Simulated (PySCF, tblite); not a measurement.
# C₄H₇N: changes of charge, electronic excitations, EPR parameters

What do calculations give for the changes of charge, electronic excitations, EPR parameters of C₄H₇N (`CC(C)C#N`)?

Programs: tblite 0.8.0 and PySCF 2.14.0, with routines of our own; each step states its level. All values are computed. Atoms count from 0.

1 further run of the same task is left out (for a known fault of the program).

### Step 1. The system as given

12 atoms, charge 0, multiplicity 1; geometry from: start built from the parent or by distance geometry.

### Step 2. Optimising the geometry with GFN2-xTB

Job settings and geometry (Å):

```
{"job": {"kind": "relax", "xc": "GFN2-xTB", "basis": "xTB"}, "charge": 0, "multiplicity": 1}
C      0.998300    -0.792200     0.393500
C      0.140600     0.202300    -0.417300
C     -1.300500    -0.131400    -0.234800
C      0.462900     1.573500     0.067400
N      0.710900     2.596200     0.483400
H      1.211800    -0.299500     1.349400
H      0.440500    -1.733800     0.595300
H      1.911000    -0.972400    -0.221600
H      0.452900     0.194100    -1.471600
H     -1.858800     0.742900     0.225200
H     -1.693500    -0.378700    -1.254200
H     -1.473600    -1.002400     0.433100
```

Command:

```bash
$ OMP_NUM_THREADS=1 python redox_run.py task.json out
```

This one command runs all jobs of the session in turn.

The log of the run:

```text
step      E/eV     max force
  0    -408.15142    2.664
  1    -408.17822    5.412
  2    -408.32395    1.129
  3    -408.36076    0.481
  4    -408.39324    0.441
  5    -408.41576    0.522
  6    -408.42897    0.310
  7    -408.43820    0.208
  8    -408.44247    0.143
  9    -408.44412    0.111
 10    -408.44570    0.111
 11    -408.44839    0.137
 12    -408.45207    0.161
 13    -408.45605    0.171
 14    -408.45942    0.157
 15    -408.46211    0.138
 16    -408.46460    0.117
 17    -408.46647    0.096
 18    -408.46756    0.085
 19    -408.46865    0.105
 20    -408.47048    0.141
 21    -408.47370    0.210
 22    -408.47856    0.250
 23    -408.48489    0.216
 24    -408.49307    0.279
 25    -408.50206    0.307
 26    -408.51100    0.242
 27    -408.50637    0.474
 28    -408.51847    0.143
 29    -408.52020    0.138
 30    -408.52265    0.133
 31    -408.52435    0.119
 32    -408.52709    0.107
 33    -408.52822    0.097
 34    -408.52969    0.094
 35    -408.53111    0.095
 36    -408.53280    0.103
 37    -408.53408    0.104
 38    -408.53502    0.087
 39    -408.53577    0.071
 40    -408.53640    0.053
 41    -408.53694    0.056
 42    -408.53734    0.054
 43    -408.53765    0.041
 44    -408.53791    0.037
 45    -408.53810    0.032
 46    -408.53824    0.031
 47    -408.53838    0.036
 48    -408.53853    0.031
 49    -408.53870    0.041
 50    -408.53890    0.045
 51    -408.53915    0.057
 52    -408.53958    0.076
 53    -408.54038    0.099
 54    -408.54178    0.124
 55    -408.54361    0.132
 56    -408.54626    0.135
 57    -408.54948    0.219
 58    -408.55180    0.224
 59    -408.54551    0.650
 60    -408.55819    0.149
 61    -408.56126    0.123
 62    -408.56143    0.510
 63    -408.56907    0.114
 64    -408.57204    0.131
 65    -408.56288    0.803
 66    -408.58258    0.258
 67    -408.58814    0.187
 68    -408.58508    0.714
 69    -408.60188    0.179
 70    -408.60605    0.127
 71    -408.60770    0.488
 72    -408.61436    0.128
 73    -408.61704    0.130
 74    -408.62447    0.132
 75    -408.62663    0.180
 76    -408.62844    0.132
 77    -408.63145    0.092
 78    -408.63213    0.068
 79    -408.63275    0.047
 80    -408.63309    0.044
 81    -408.63336    0.039
 82    -408.63349    0.038
 83    -408.63362    0.033
 84    -408.63377    0.022
 85    -408.63392    0.018
 86    -408.63399    0.017
 87    -408.63402    0.016
 88    -408.63403    0.013
 89    -408.63404    0.010
```

Step by step: (not every step is listed)

| step | energy from step 0 (eV) | largest force (eV/Å) |
| --- | --- | --- |
| 0 | 0.0000 | 2.6644 |
| 1 | -0.0268 | 5.4117 |
| 2 | -0.1725 | 1.1294 |
| 3 | -0.2093 | 0.4812 |
| 4 | -0.2418 | 0.4406 |
| 5 | -0.2643 | 0.5217 |
| 6 | -0.2776 | 0.3101 |
| 7 | -0.2868 | 0.2085 |
| 8 | -0.2911 | 0.1429 |
| 15 | -0.3107 | 0.1382 |
| 22 | -0.3271 | 0.2502 |
| 29 | -0.3688 | 0.1377 |
| 36 | -0.3814 | 0.1026 |
| 43 | -0.3862 | 0.0413 |
| 50 | -0.3875 | 0.0454 |
| 57 | -0.3981 | 0.2186 |
| 64 | -0.4206 | 0.1313 |
| 71 | -0.4563 | 0.4882 |
| 78 | -0.4807 | 0.0679 |
| 84 | -0.4824 | 0.0220 |
| 85 | -0.4825 | 0.0185 |
| 86 | -0.4826 | 0.0166 |
| 87 | -0.4826 | 0.0158 |
| 88 | -0.4826 | 0.0128 |
| 89 | -0.4826 | 0.0099 |

Distances of close pairs at the start and the end, largest changes first:

| bond | before (Å) | after (Å) | change (Å) |
| --- | --- | --- | --- |
| C2–H9 | 1.135 | 1.088 | -0.047 |
| C1–C3 | 1.490 | 1.446 | -0.044 |
| C1–C2 | 1.490 | 1.532 | +0.041 |
| C2–H10 | 1.120 | 1.088 | -0.032 |
| C0–H7 | 1.115 | 1.088 | -0.027 |
| C0–H6 | 1.113 | 1.088 | -0.025 |
| C2–H11 | 1.111 | 1.088 | -0.023 |
| C0–C1 | 1.543 | 1.532 | -0.012 |

The final coordinates are the input of the step that follows.

### Step 3. Harmonic vibrations with GFN2-xTB

Job settings and geometry (Å):

```
{"job": {"kind": "ir", "xc": "GFN2-xTB", "basis": "xTB"}, "charge": 0, "multiplicity": 1}
C      1.021839    -0.849931     0.252547
C      0.146800     0.232312    -0.386827
C     -1.343233    -0.039030    -0.158417
C      0.491854     1.522786     0.166643
N      0.760459     2.540084     0.613513
H      0.852930    -0.887787     1.326780
H      0.777258    -1.820739    -0.172771
H      2.076074    -0.646826     0.076752
H      0.348249     0.273424    -1.464965
H     -1.950399     0.746868    -0.603044
H     -1.618318    -0.990242    -0.609312
H     -1.561116    -0.082289     0.907048
```

The log of the run:

```text
mode    cm-1     km/mol
  1     173.2      4.56
  2     191.0      0.74
  3     197.0      1.79
  4     262.6      2.31
  5     349.5      0.55
  6     547.4      4.98
  7     548.0      7.73
  8     830.1      6.77
  9     948.5      4.33
 10     963.5     13.46
 11     989.1      0.01
 12    1098.4      2.02
 13    1129.2      1.50
 14    1175.1      3.69
 15    1273.6      0.35
 16    1300.2      0.17
 17    1403.9      3.14
 18    1417.0      0.93
 19    1487.4      1.44
 20    1490.0      1.50
 21    1495.8      5.36
 22    1501.0      7.21
 23    2412.1    175.37
 24    2911.6     24.06
 25    3032.4      7.31
 26    3033.6     10.18
 27    3036.9     52.87
 28    3039.4     35.96
 29    3041.2     24.72
 30    3043.6     24.26
ZPE 265.106  H(298)-E 283.626  G(298)-E 189.132 kJ/mol  S 316.94 J/(mol K)
```

The strongest bands and the atoms that carry them (share of the mass-weighted mode):

| cm⁻¹ | km/mol | atoms |
| --- | --- | --- |
| 964 | 13.5 | C1 17 %, H7 17 %, H9 16 %, C2 14 % |
| 2412 | 175.4 | C3 60 %, N4 39 % |
| 2912 | 24.1 | H8 93 % |
| 3034 | 10.2 | H11 54 %, H5 15 %, H9 13 % |
| 3037 | 52.9 | H6 54 %, H5 23 %, H10 12 % |
| 3039 | 36.0 | H7 36 %, H9 29 %, H5 16 % |
| 3041 | 24.7 | H9 40 %, H11 33 %, H10 15 % |
| 3044 | 24.3 | H7 46 %, H5 33 %, H6 15 % |

### Step 4. Optimising the geometry at PBE0-D3(BJ)/def2-SVP

Settings changed since step 3:

```diff
@@ -1,2 +1,2 @@
-{"job": {"kind": "ir", "xc": "GFN2-xTB", "basis": "xTB"}, "charge": 0, "multiplicity": 1}
+{"job": {"xc": "PBE0", "basis": "def2-SVP", "d3": "d3bj", "grid": 1, "kind": "geom"}, "charge": 0, "multiplicity": 1}
 C      1.021839    -0.849931     0.252547
```

The log of the run:

```text
step   0  E = -210.97253437  max force = 0.033054
step   1  E = -210.97407040  max force = 0.002551
step   2  E = -210.97408536  max force = 0.000252
optimisation converged
```

Run time: 8.1 s. Hardware: 1 thread of Arm Neoverse V2, shared host.

Step by step:

| step | energy from step 0 (eV) | largest force component (eV/Å) |
| --- | --- | --- |
| 0 | 0.0000 | 1.6997 |
| 1 | -0.0418 | 0.1312 |
| 2 | -0.0422 | 0.0130 |

Close pairs (by a distance rule), those that changed most:

| bond | before (Å) | after (Å) | change (Å) |
| --- | --- | --- | --- |
| C1–C3 | 1.446 | 1.466 | +0.020 |
| C3–N4 | 1.143 | 1.158 | +0.014 |
| C0–H6 | 1.088 | 1.100 | +0.012 |
| C0–H5 | 1.088 | 1.100 | +0.012 |
| C2–H10 | 1.088 | 1.100 | +0.012 |
| C2–H11 | 1.088 | 1.100 | +0.012 |
| C0–H7 | 1.088 | 1.099 | +0.011 |
| C2–H9 | 1.088 | 1.099 | +0.011 |

The next job starts from the end point, and lists it.

| at the end point | value |
| --- | --- |
| point group (found at 0.08 Å tolerance) | Cs |
| rotational constants (GHz, main isotopes) | 7.956, 3.970, 2.902 |
| dipole moment (D) | 3.93 |

### Step 5. Harmonic vibrations (C4H7N): PBE0-D3(BJ)/def2-SVP

Job settings and geometry (Å):

```
{"job": {"xc": "PBE0", "basis": "def2-SVP", "d3": "d3bj", "grid": 2, "kind": "hessian"}, "charge": 0, "multiplicity": 1}
C      1.026228    -0.853670     0.251593
C      0.142538     0.233001    -0.364263
C     -1.348994    -0.041212    -0.161806
C      0.499935     1.549695     0.170958
N      0.776878     2.583567     0.611875
H      0.861753    -0.919721     1.337560
H      0.781374    -1.829594    -0.193183
H      2.092673    -0.651312     0.078761
H      0.347136     0.279861    -1.448234
H     -1.968477     0.742187    -0.620807
H     -1.615811    -1.006248    -0.617580
H     -1.594099    -0.087604     0.909899
```

The log of the run:

```text
coarse grid: 9752 points
cycle   1  E = -210.8945090438  dE =  3.429e-01  |g| = 4.417e-01  |ddm| = 3.457e+00
cycle   2  E = -210.7612479774  dE =  1.333e-01  |g| = 8.994e-01  |ddm| = 1.092e+00
cycle   3  E = -210.9412231542  dE = -1.800e-01  |g| = 1.225e-01  |ddm| = 7.184e-01
cycle   4  E = -210.9448148849  dE = -3.592e-03  |g| = 3.042e-02  |ddm| = 1.273e-01
cycle   5  E = -210.9450288463  dE = -2.140e-04  |g| = 6.512e-03  |ddm| = 3.869e-02
cycle   6  E = -210.9450401897  dE = -1.134e-05  |g| = 9.016e-04  |ddm| = 9.669e-03
cycle   7  E = -210.9450403709  dE = -1.813e-07  |g| = 2.757e-04  |ddm| = 1.517e-03
final grid: 93432 points
cycle   8  E = -210.9740994826  dE = -1.909e-05  |g| = 5.931e-03  |ddm| = 2.463e-02
cycle   9  E = -210.9740981440  dE =  1.339e-06  |g| = 6.404e-03  |ddm| = 1.225e-02
cycle  10  E = -210.9741088494  dE = -1.071e-05  |g| = 6.713e-04  |ddm| = 6.419e-03
cycle  11  E = -210.9741089295  dE = -8.015e-08  |g| = 3.632e-04  |ddm| = 8.862e-04
cycle  12  E = -210.9741089576  dE = -2.803e-08  |g| = 5.812e-05  |ddm| = 2.819e-04
cycle  13  E = -210.9741089584  dE = -8.054e-10  |g| = 9.539e-06  |ddm| = 6.851e-05
cycle  14  E = -210.9741089584  dE = -2.075e-11  |g| = 2.563e-06  |ddm| = 1.657e-05
converged SCF energy = -210.9741089584

mode    cm-1
  1     187.4
  2     220.5
  3     233.1
  4     290.4
  5     354.8
  6     558.1
  7     578.9
  8     791.2
  9     933.0
 10     951.4
 11     975.4
 12    1117.5
 13    1148.2
 14    1191.5
 15    1313.6
 16    1342.9
 17    1384.8
 18    1403.8
 19    1457.5
 20    1460.5
 21    1472.0
 22    1483.1
 23    2404.9
 24    3064.2
 25    3065.2
 26    3070.4
 27    3163.6
 28    3165.9
 29    3172.4
 30    3172.7
ZPE 269.931  H(298)-E 287.982  G(298)-E 194.593 kJ/mol  S 313.23 J/(mol K)
```

Run time: 2 min. Hardware: 1 thread of Arm Neoverse V2, shared host; peak memory 1.5 GiB.

Zero-point energy 269.93 kJ/mol (xTB gave 265.11).

### Step 6. Single point (C4H7N): wB97X-D3(BJ)/ma-def2-TZVP

Geometry: PBE0-D3(BJ)/def2-SVP.

Settings changed since step 5:

```diff
@@ -1,2 +1,2 @@
-{"job": {"xc": "PBE0", "basis": "def2-SVP", "d3": "d3bj", "grid": 2, "kind": "hessian"}, "charge": 0, "multiplicity": 1}
+{"job": {"kind": "sp", "xc": "wB97X", "basis": "ma-def2-TZVP", "d3": "d3bj", "grid": 2}, "charge": 0, "multiplicity": 1}
 C      1.026228    -0.853670     0.251593
```

The log of the run:

```text
coarse grid: 9752 points
cycle   1  E = -211.5099916934  dE =  5.481e-01  |g| = 5.039e-01  |ddm| = 2.483e+00
cycle   2  E = -211.4563297088  dE =  5.366e-02  |g| = 7.724e-01  |ddm| = 9.116e-01
cycle   3  E = -211.5764594303  dE = -1.201e-01  |g| = 3.601e-02  |ddm| = 4.484e-01
cycle   4  E = -211.5768512769  dE = -3.918e-04  |g| = 1.845e-02  |ddm| = 8.368e-02
cycle   5  E = -211.5769320153  dE = -8.074e-05  |g| = 3.511e-03  |ddm| = 2.108e-02
cycle   6  E = -211.5769365013  dE = -4.486e-06  |g| = 9.520e-04  |ddm| = 8.423e-03
final grid: 93432 points
cycle   7  E = -211.5610719247  dE = -4.016e-05  |g| = 2.613e-03  |ddm| = 7.210e-02
cycle   8  E = -211.5610725735  dE = -6.488e-07  |g| = 2.220e-03  |ddm| = 6.109e-03
cycle   9  E = -211.5610735424  dE = -9.690e-07  |g| = 6.920e-04  |ddm| = 1.798e-03
cycle  10  E = -211.5610736292  dE = -8.679e-08  |g| = 2.905e-04  |ddm| = 6.133e-04
cycle  11  E = -211.5610736474  dE = -1.819e-08  |g| = 2.290e-05  |ddm| = 3.444e-04
cycle  12  E = -211.5610736477  dE = -2.772e-10  |g| = 9.366e-06  |ddm| = 8.823e-05
converged SCF energy = -211.5610736477
```

Wall time 11 s (1 thread of Arm Neoverse V2, shared host).

The fields below are evaluated on a grid from the run's orbitals.

Frontier orbitals at wB97X/ma-def2-TZVP, with the share of their density that lies nearest to each atom:

| orbital | energy (eV) | lies on |
| --- | --- | --- |
| HOMO | -11.72 | N4 45 %; C3 26 %; H8 11 % |
| LUMO | 0.90 | H6, H10 about 18 % each; H7, H8, H11 about 11 % each; H5, H9 about 10 % each |

ELF in a plane through or near 7 of the atoms.

Values, 10 rows by 14 columns:
```
0.00 0.00 0.00 0.00 0.00 0.00 0.00 0.00 0.00 0.00 0.00 0.00 0.00 0.00
0.00 0.00 0.00 0.00 0.00 0.12 0.62 0.70 0.33 0.03 0.00 0.00 0.00 0.00
0.00 0.00 0.00 0.00 0.04 0.46 0.85 0.85 0.67 0.24 0.00 0.00 0.00 0.00
0.00 0.00 0.00 0.00 0.02 0.50 0.77 0.51 0.70 0.25 0.00 0.00 0.00 0.00
0.00 0.00 0.38 0.93 0.73 0.10 0.67 0.86 0.22 0.20 0.91 0.83 0.01 0.00
0.00 0.00 0.73 0.97 0.97 0.17 0.92 0.74 0.40 0.42 0.98 0.92 0.04 0.00
0.00 0.00 0.01 0.06 0.78 0.99 0.60 0.11 0.97 0.98 0.38 0.02 0.00 0.00
0.00 0.00 0.00 0.01 0.62 0.93 0.23 0.01 0.81 0.88 0.22 0.00 0.00 0.00
0.00 0.00 0.00 0.00 0.00 0.00 0.00 0.00 0.00 0.00 0.00 0.00 0.00 0.00
0.00 0.00 0.00 0.00 0.00 0.00 0.00 0.00 0.00 0.00 0.00 0.00 0.00 0.00
```
The map spans 9.6 Å across and 10.7 Å up, centred on the molecule. Atoms in the plane (x, y in Å): C0 (-1.3, -0.5), C2 (1.3, -0.5), C3 (0.0, 1.6), H6 (-1.3, -1.5), H7 (-2.2, 0.0), H9 (2.2, 0.0), H10 (1.3, -1.5).

log10 of the density (e/Å³) in the same plane.

Values, 10 rows by 14 columns:
```
-4.0 -4.0 -4.0 -4.0 -4.0 -3.9 -3.5 -3.4 -3.7 -3.9 -4.0 -4.0 -4.0 -4.0
-4.0 -4.0 -4.0 -4.0 -3.1 -2.3 -1.6 -1.4 -1.9 -2.6 -3.6 -4.0 -4.0 -4.0
-4.0 -4.0 -4.0 -3.5 -2.4 -1.2 -0.1  0.2 -0.8 -1.7 -2.9 -4.0 -4.0 -4.0
-4.0 -4.0 -3.6 -3.1 -2.2 -1.0  0.1  0.5 -0.5 -1.5 -2.6 -3.3 -4.0 -4.0
-4.0 -3.4 -2.2 -1.4 -0.9 -0.9 -0.1  0.1 -0.6 -0.9 -1.0 -1.8 -2.9 -4.0
-4.0 -3.1 -1.8 -0.7  0.2  0.6  0.1  0.1  0.3  0.4  0.0 -1.2 -2.6 -3.8
-4.0 -3.7 -2.6 -1.7 -0.6  0.2 -0.7 -1.1  0.0  0.0 -1.1 -2.2 -3.2 -4.0
-4.0 -4.0 -3.6 -2.8 -2.0 -1.6 -2.0 -2.2 -1.7 -1.7 -2.3 -3.2 -4.0 -4.0
-4.0 -4.0 -4.0 -4.0 -3.7 -3.4 -3.6 -3.7 -3.5 -3.5 -3.8 -4.0 -4.0 -4.0
-4.0 -4.0 -4.0 -4.0 -4.0 -4.0 -4.0 -4.0 -4.0 -4.0 -4.0 -4.0 -4.0 -4.0
```
The map spans 9.6 Å across and 10.7 Å up, centred on the molecule. Atoms in the plane (x, y in Å): C0 (-1.3, -0.5), C2 (1.3, -0.5), C3 (0.0, 1.6), H6 (-1.3, -1.5), H7 (-2.2, 0.0), H9 (2.2, 0.0), H10 (1.3, -1.5).

On the surface of density 0.002 e/bohr³ the electrostatic potential runs from -1.88 V near N4 to 1.23 V near H8.

### Step 7. Single point (C4H7N+ (doublet)): wB97X-D3(BJ)/ma-def2-TZVP

Geometry: PBE0-D3(BJ)/def2-SVP, that of another charge or spin state.

Settings changed since step 6:

```diff
@@ -1,2 +1,2 @@
-{"job": {"kind": "sp", "xc": "wB97X", "basis": "ma-def2-TZVP", "d3": "d3bj", "grid": 2}, "charge": 0, "multiplicity": 1}
+{"job": {"kind": "sp", "xc": "wB97X", "basis": "ma-def2-TZVP", "d3": "d3bj", "grid": 2}, "charge": 1, "multiplicity": 2}
 C      1.026228    -0.853670     0.251593
```

The log of the run:

```text
final grid: 93432 points
cycle   1  E = -211.1280535247  dE = -1.294e-09  |g| = 1.610e-05  |ddm| = 3.734e-05
converged SCF energy = -211.1280535247
```

It took 45 s on 1 thread of Arm Neoverse V2, shared host; peak memory 0.81 GiB.

### Step 8. Optimising the geometry with GFN2-xTB

This step treats C₄H₇N+ (doublet), labelled `CC(C)C#[N+]` (the label fixes atoms and charge, not where charge and spin sit).

Job settings and geometry (Å):

```
{"job": {"kind": "relax", "xc": "GFN2-xTB", "basis": "xTB"}, "charge": 1, "multiplicity": 2}
C      1.042500    -0.859800     0.246300
C      0.131800     0.241700    -0.387300
C     -1.331500    -0.048800    -0.158600
C      0.497400     1.564300     0.150400
N      0.773700     2.579700     0.623200
H      0.850800    -0.921400     1.328800
H      0.781800    -1.823800    -0.204200
H      2.104100    -0.642300     0.083800
H      0.356100     0.273000    -1.449500
H     -1.977800     0.739500    -0.615500
H     -1.622700    -1.010200    -0.624500
H     -1.602600    -0.094300     0.909800
```

The log of the run:

```text
step      E/eV     max force
  0    -393.75948    2.366
  1    -393.73921    6.618
  2    -393.86341    0.846
  3    -393.88027    0.557
  4    -393.89180    0.285
  5    -393.89964    0.214
  6    -393.90177    0.123
  7    -393.90425    0.112
  8    -393.90544    0.120
  9    -393.90619    0.072
 10    -393.90683    0.070
 11    -393.90764    0.107
 12    -393.90836    0.094
 13    -393.90887    0.062
 14    -393.90927    0.063
 15    -393.90970    0.069
 16    -393.91005    0.070
 17    -393.91023    0.038
 18    -393.91032    0.024
 19    -393.91040    0.036
 20    -393.91051    0.047
 21    -393.91060    0.035
 22    -393.91064    0.013
 23    -393.91066    0.012
 24    -393.91068    0.013
 25    -393.91070    0.015
 26    -393.91071    0.011
 27    -393.91072    0.007
```

Relaxation path: (the energy doesn't fall at every step)

| step | energy from step 0 (eV) | largest force (eV/Å) |
| --- | --- | --- |
| 0 | 0.0000 | 2.3665 |
| 1 | 0.0203 | 6.6180 |
| 2 | -0.1039 | 0.8462 |
| 3 | -0.1208 | 0.5568 |
| 4 | -0.1323 | 0.2850 |
| 5 | -0.1402 | 0.2140 |
| 6 | -0.1423 | 0.1235 |
| 7 | -0.1448 | 0.1122 |
| 8 | -0.1460 | 0.1205 |
| 9 | -0.1467 | 0.0719 |
| 10 | -0.1474 | 0.0702 |
| 11 | -0.1482 | 0.1066 |
| 12 | -0.1489 | 0.0941 |
| 13 | -0.1494 | 0.0621 |
| 14 | -0.1498 | 0.0626 |
| 15 | -0.1502 | 0.0688 |
| 16 | -0.1506 | 0.0702 |
| 17 | -0.1508 | 0.0383 |
| 18 | -0.1508 | 0.0238 |
| 19 | -0.1509 | 0.0360 |
| 20 | -0.1510 | 0.0472 |
| 21 | -0.1511 | 0.0350 |
| 22 | -0.1512 | 0.0134 |
| 23 | -0.1512 | 0.0121 |
| 24 | -0.1512 | 0.0132 |
| 25 | -0.1512 | 0.0154 |
| 26 | -0.1512 | 0.0107 |
| 27 | -0.1512 | 0.0068 |

Close pairs (by a distance rule), those that changed most:

| bond | before (Å) | after (Å) | change (Å) |
| --- | --- | --- | --- |
| C0–C1 | 1.563 | 1.506 | -0.057 |
| C1–H8 | 1.086 | 1.115 | +0.029 |
| C2–H9 | 1.117 | 1.088 | -0.029 |
| C3–N4 | 1.154 | 1.136 | -0.018 |
| C1–C3 | 1.474 | 1.459 | -0.014 |
| C2–H10 | 1.107 | 1.096 | -0.011 |
| C0–H7 | 1.096 | 1.088 | -0.007 |
| C2–H11 | 1.103 | 1.096 | -0.007 |

The final coordinates are the input of the step that follows.

### Step 9. Vibrational analysis with GFN2-xTB

Job settings and geometry (Å):

```
{"job": {"kind": "ir", "xc": "GFN2-xTB", "basis": "xTB"}, "charge": 1, "multiplicity": 2}
C      1.046685    -0.837756     0.246716
C      0.125128     0.198813    -0.339940
C     -1.354800    -0.021641    -0.168725
C      0.499493     1.532556     0.119130
N      0.756759     2.531064     0.595063
H      0.891334    -0.967237     1.324167
H      0.829373    -1.826480    -0.173292
H      2.093646    -0.597712     0.071324
H      0.349185     0.302132    -1.427223
H     -1.939686     0.774996    -0.624498
H     -1.652821    -0.981517    -0.605998
H     -1.640764    -0.109640     0.885994
```

The log of the run:

```text
mode    cm-1     km/mol
  1      69.1      0.03
  2     144.4     13.93
  3     175.7      4.49
  4     246.8      2.64
  5     358.6      1.94
  6     449.1     19.34
  7     455.8      6.61
  8     786.9     13.56
  9     863.1      5.53
 10     921.6      5.39
 11     922.4      0.96
 12     957.1     14.33
 13    1020.3     65.82
 14    1039.0     41.92
 15    1169.6     14.94
 16    1204.5     20.00
 17    1227.9      2.18
 18    1299.8    345.14
 19    1336.1     36.93
 20    1357.6    263.94
 21    1400.7     19.47
 22    1432.2     16.65
 23    2401.5     81.03
 24    2701.3     56.35
 25    2914.0      0.10
 26    2922.5     52.17
 27    2946.7    218.86
 28    2967.3     95.18
 29    3052.7     18.78
 30    3053.8      3.00
ZPE 250.008  H(298)-E 270.063  G(298)-E 170.628 kJ/mol  S 333.51 J/(mol K)
```

The strongest bands and the atoms that carry them (share of the mass-weighted mode):

| cm⁻¹ | km/mol | atoms |
| --- | --- | --- |
| 1020 | 65.8 | H8 68 % |
| 1300 | 345.1 | H11 24 %, H5 24 %, H6 22 %, H10 22 % |
| 1358 | 263.9 | H6 21 %, H10 21 %, H5 21 %, H11 21 % |
| 2402 | 81.0 | C3 58 %, N4 41 % |
| 2701 | 56.4 | H8 93 % |
| 2922 | 52.2 | H5 26 %, H6 24 %, H11 21 %, H10 21 % |
| 2947 | 218.9 | H11 25 %, H10 25 %, H6 23 %, H5 23 % |
| 2967 | 95.2 | H6 25 %, H5 24 %, H10 23 %, H11 22 % |

### Step 10. Optimising the geometry at PBE0-D3(BJ)/def2-SVP

This step treats C4H7N+ (doublet), labelled `CC(C)C#[N+]` (the label fixes atoms and charge, not where charge and spin sit).

Settings changed since step 9:

```diff
@@ -1,2 +1,2 @@
-{"job": {"kind": "ir", "xc": "GFN2-xTB", "basis": "xTB"}, "charge": 1, "multiplicity": 2}
+{"job": {"xc": "PBE0", "basis": "def2-SVP", "d3": "d3bj", "grid": 1, "kind": "geom"}, "charge": 1, "multiplicity": 2}
 C      1.046685    -0.837756     0.246716
```

The log of the run:

```text
step   0  E = -210.54876986  max force = 0.119388
step   1  E = -210.56055511  max force = 0.027303
step   2  E = -210.56462249  max force = 0.006425
step   3  E = -210.56510385  max force = 0.004308
step   4  E = -210.56535138  max force = 0.004247
step   5  E = -210.56557052  max force = 0.002351
step   6  E = -210.56564126  max force = 0.001180
step   7  E = -210.56565156  max force = 0.000970
step   8  E = -210.56566164  max force = 0.000214
optimisation converged
```

Wall time 41 s (1 thread of Arm Neoverse V2, shared host).

The steps of the relaxation:

| step | energy from step 0 (eV) | largest force component (eV/Å) |
| --- | --- | --- |
| 0 | 0.0000 | 6.1392 |
| 1 | -0.3207 | 1.4040 |
| 2 | -0.4314 | 0.3304 |
| 3 | -0.4445 | 0.2215 |
| 4 | -0.4512 | 0.2184 |
| 5 | -0.4572 | 0.1209 |
| 6 | -0.4591 | 0.0607 |
| 7 | -0.4594 | 0.0499 |
| 8 | -0.4596 | 0.0110 |

Close pairs (by a distance rule), those that changed most:

| bond | before (Å) | after (Å) | change (Å) |
| --- | --- | --- | --- |
| C1–H8 | 1.115 | 1.180 | +0.065 |
| C3–N4 | 1.136 | 1.186 | +0.050 |
| C1–C3 | 1.459 | 1.416 | -0.044 |
| C0–H5 | 1.096 | 1.111 | +0.015 |
| C2–H11 | 1.096 | 1.111 | +0.015 |
| C0–H7 | 1.088 | 1.098 | +0.010 |
| C2–H9 | 1.088 | 1.098 | +0.010 |
| C1–C2 | 1.506 | 1.515 | +0.009 |

The final coordinates are the input of the step that follows.

| at the end point | value |
| --- | --- |
| point group (found at 0.08 Å tolerance) | Cs |
| rotational constants (GHz, main isotopes) | 7.937, 3.897, 2.775 |
| ⟨S²⟩ | 0.764 |

(Part 1 of 4 ends here.)
